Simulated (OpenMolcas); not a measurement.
# OH (SMILES [OH]): a chain of runs

Wanted: a series of 9 runs (ROHF/6-31G, CASSCF(7,5)/6-31G, CASPT2(7,5)/6-31G, CASPT2[IPEA 0](7,5)/6-31G, SC-NEVPT2(7,5)/6-31G, PC-NEVPT2(7,5)/6-31G, MC-PDFT[tPBE](7,5)/6-31G, MRCI(7,5)/6-31G, and more) of OH. 

Program for the calculation: OpenMolcas 26.06.

## Step 1: The system as given

OH has 2 atoms, charge 0, and is taken as a doublet. SMILES: `[OH]`. The O1–H2 distance was set to 1.703 Å, away from the relaxed value.

## Step 2: A single-point energy at ROHF/6-31G (run 1)

File step1.input:

```
* HO Hartree-Fock

&GATEWAY
  BASLIB
  $CurrDir
  COORD
  2
  angstrom
  O        1.039722      -0.332882       0.536386
  H       -0.415880       0.133150      -0.214550
  BASIS
  6-31G
  GROUP
  NoSym

&SEWARD

&SCF
  UHF
  SPIN
  2
  PRORBITALS
  1 1

&RASSCF
  FILEORB
  $Project.UnaOrb
  SPIN
  2
  NACTEL
  1 0 0
  INACTIVE
  4
  RAS2
  1
  OUTORBITALS
  Canonical
  ORBLISTING
  Nothing
```

The basis set 6-31G is read from a file made from the Basis Set Exchange's data (not shown).

Launch:

```sh
$ export MOLCAS_MEM=1860
$ pymolcas step1.input > step1.log
```

The log of the run:

```text
--- Start Module: gateway ---
[...]
--- Stop Module: gateway /rc=_RC_ALL_IS_WELL_ ---
[...]
      Basis functions           11
[...]
--- Start Module: scf ---
[...]
       Convergence after  21 Iterations
[...]
::    Total SCF energy                                -75.2473575871
[...]
      Total spin, S                                     0.8064669952
[...]
--- Stop Module: scf /rc=_RC_ALL_IS_WELL_ ---
--- Start Module: rasscf ---
[...]
      Number of active orbitals                  1
[...]
      Spin quantum number                      0.5
[...]
      Active orbitals                            1
[...]
      Number of CSFs                             1
[...]
      Number of root(s) required                 1
[...]
      Convergence after  9 iterations
[...]
      printout of CI-coefficients larger than  0.05 for root  1
      energy=     -75.217112
      conf/sym  1     Coeff  Weight
             1  u   1.00000 1.00000
      Natural orbitals and occupation numbers for root  1
      sym 1:   1.000000
      ************************************************************************************************************************
      *                                                    Final results                                                     *
[...]
::    RASSCF root number  1 Total energy:    -75.21711162
[...]
      Total electronic charge=    9.000000
      Total            charge=   -0.000000
[...]
      Dipole Moment (debye):
      Origin of the operator (angstrom)=    0.9534   -0.3053    0.4919
                   X= -1.7760E+00               Y=  5.6860E-01               Z= -9.1621E-01           Total=  2.0777E+00
      Quadrupole Moment (debye*angstrom):
[...]
--- Stop Module: rasscf /rc=_RC_ALL_IS_WELL_ ---
[...]
```

It took 3.3 s on 1 thread of Intel Xeon Platinum 8259CL at 2.50GHz (Skylake/Cascade Lake), shared host; peak memory 0.37 GiB.

## Step 3: A single-point energy at CASSCF(7,5)/6-31G (run 2)

File step2.inp:

```
>>> EXPORT MOLCAS_PRINT=2

&GATEWAY
 BasLib
 $CurrDir
 Coord
 2
 angstrom
 O        1.039722      -0.332882       0.536386
 H       -0.415880       0.133150      -0.214550
 Basis
 6-31G
 Group
 NoSym

&SEWARD

&RASSCF
 FileOrb
 $CurrDir/step1.RasOrb
 Spin
 2
 Nactel
 7 0 0
 Inactive
 1
 Ras2
 5
 OrbListing
 Nothing
 OrbAppear
 Compact
```

The basis set 6-31G is read from a file made from the Basis Set Exchange's data (not shown).

Launch:

```sh
$ export MOLCAS_MEM=1860
$ pymolcas step2.inp > step2.log
```

The log of the run:

```text
--- Start Module: gateway ---
[...]
--- Stop Module: gateway /rc=_RC_ALL_IS_WELL_ ---
--- Start Module: seward ---
[...]
      Basis functions           11
--- Stop Module: seward /rc=_RC_ALL_IS_WELL_ ---
[...]
--- Start Module: rasscf ---
[...]
      Number of active orbitals                  5
[...]
      Spin quantum number                      0.5
[...]
      Active orbitals                            5
[...]
      Number of CSFs                            40
[...]
      Number of root(s) required                 1
[...]
      Convergence after  8 iterations
[...]
      printout of CI-coefficients larger than  0.05 for root  1
      energy=     -75.306094
      conf/sym  11111     Coeff  Weight
             1  222u0  -0.90594 0.82072
             4  22udu   0.19153 0.03668
             5  22uud   0.11054 0.01222
            16  220u2  -0.36036 0.12986
      Natural orbitals and occupation numbers for root  1
      sym 1:   1.999345   1.999691   1.691355   1.000000   0.309609
      ************************************************************************************************************************
      *                                                    Final results                                                     *
[...]
::    RASSCF root number  1 Total energy:    -75.30609362
[...]
      Total electronic charge=    9.000000
      Total            charge=   -0.000000
[...]
      Dipole Moment (debye):
      Origin of the operator (angstrom)=    0.9534   -0.3053    0.4919
                   X= -6.7543E-01               Y=  2.1625E-01               Z= -3.4845E-01           Total=  7.9018E-01
      Quadrupole Moment (debye*angstrom):
[...]
--- Stop Module: rasscf /rc=_RC_ALL_IS_WELL_ ---
[...]
```

It took 2.7 s on 1 thread of Intel Xeon Platinum 8259CL at 2.50GHz (Skylake/Cascade Lake), shared host; peak memory 0.37 GiB.

Runs 3 to 8 aren't shown in full; the table further down has their settings and results.

## Step 4: The energy at MRACPF(7,5)/6-31G (run 9)

File step9.inp:

```
* HO MR-ACPF
&GATEWAY
BasLib=$CurrDir
Coord
2
angstrom
O        1.039722      -0.332882       0.536386
H       -0.415880       0.133150      -0.214550
Basis=6-31G
Group=NoSym
&SEWARD
&RASSCF
FileOrb=$CurrDir/step2.RasOrb
Spin=2
Nactel=7 0 0
Inactive=1
Ras2=5
OrbListing=Nothing
OrbAppear=Compact
&MOTRA
LumOrb
Frozen=1
&GUGA
Electrons=7
Spin=2
Inactive=0
Active=5
CIAll=1
&MRCI
ACPF
```

The basis set 6-31G is read from a file made from the Basis Set Exchange's data (not shown).

Launch:

```sh
$ export MOLCAS_MEM=1860
$ pymolcas step9.inp > step9.log
```

The log of the run:

```text
--- Start Module: gateway ---
[...]
--- Stop Module: gateway /rc=_RC_ALL_IS_WELL_ ---
[...]
      Basis functions           11
[...]
      Number of active orbitals                  5
[...]
      Spin quantum number                      0.5
[...]
      Active orbitals                            5
[...]
      Number of CSFs                            40
[...]
      Number of root(s) required                 1
[...]
      Convergence after  4 iterations
[...]
      printout of CI-coefficients larger than  0.05 for root  1
      energy=     -75.306094
      conf/sym  11111     Coeff  Weight
             1  222u0  -0.90594 0.82072
             4  22udu   0.19153 0.03668
             5  22uud   0.11054 0.01222
            16  220u2  -0.36036 0.12986
      Natural orbitals and occupation numbers for root  1
      sym 1:   1.999345   1.999691   1.691354   1.000000   0.309610
      ************************************************************************************************************************
      *                                                    Final results                                                     *
[...]
::    RASSCF root number  1 Total energy:    -75.30609362
[...]
      Dipole Moment (debye):
      Origin of the operator (angstrom)=    0.9534   -0.3053    0.4919
                   X= -6.7542E-01               Y=  2.1625E-01               Z= -3.4845E-01           Total=  7.9017E-01
      Quadrupole Moment (debye*angstrom):
[...]
--- Start Module: guga ---
[...]
       USE THE DEFAULT ACPF G-VALUE GFAC=  0.28571428571428570
[...]
    MR ACPF CALCULATION.
[...]
            REFERENCE CI ENERGY:   -75.30609362
[...]
        ACPF CORRELATION ENERGY:    -0.06644611
                    ACPF ENERGY:   -75.37253973
[...]
      Total electronic charge=    9.000000
      Total            charge=   -0.000000
[...]
  ACPF State   1     Total energy:    -75.37253973
[...]
```

Wall time 2.6 s (1 thread of Intel Xeon Platinum 8259CL at 2.50GHz (Skylake/Cascade Lake), shared host); peak memory 0.37 GiB.

## Step 5: The series

```
run                      level   active rule  inactive  energy (Eh)  dipole moment (D) of the reference  wall time
  1                 ROHF/6-31G             –         –   -75.217112                                2.08      3.3 s
  2          CASSCF(7,5)/6-31G  full valence         1   -75.306094                                0.79      2.7 s
  3          CASPT2(7,5)/6-31G  full valence         1   -75.366377                                0.79      2.6 s
  4  CASPT2[IPEA 0](7,5)/6-31G  full valence         1   -75.368071                                0.79      3.3 s
  5       SC-NEVPT2(7,5)/6-31G  full valence         1   -75.356574                                0.79      2.5 s
  6       PC-NEVPT2(7,5)/6-31G  full valence         1   -75.357517                                0.79      2.7 s
  7   MC-PDFT[tPBE](7,5)/6-31G  full valence         1   -75.511271                                0.79      2.8 s
  8            MRCI(7,5)/6-31G  full valence         1   -75.371487                                0.79      2.5 s
  9          MRACPF(7,5)/6-31G  full valence         1   -75.372540                                0.79      2.6 s
```

## Step 6: What came out

| quantity | value |
| --- | --- |
| run 9, MRACPF(7,5)/6-31G: total energy | -75.37254 Eh |
| run 9, MRACPF(7,5)/6-31G: dipole moment (CASSCF density) | 0.79 D |

What this shows: Below the ROHF energy at the same shape and in the same basis (6-31G): CASSCF(7,5) -89.0 mEh; CASPT2(7,5) -149.3 mEh; CASPT2[IPEA 0](7,5) -151.0 mEh; SC-NEVPT2(7,5) -139.5 mEh; PC-NEVPT2(7,5) -140.4 mEh; MRCI(7,5) -154.4 mEh. Active-space methods hold only the correlation inside their space unless a perturbation or CI step follows. All runs together took 25 s, the longest 3.3 s.
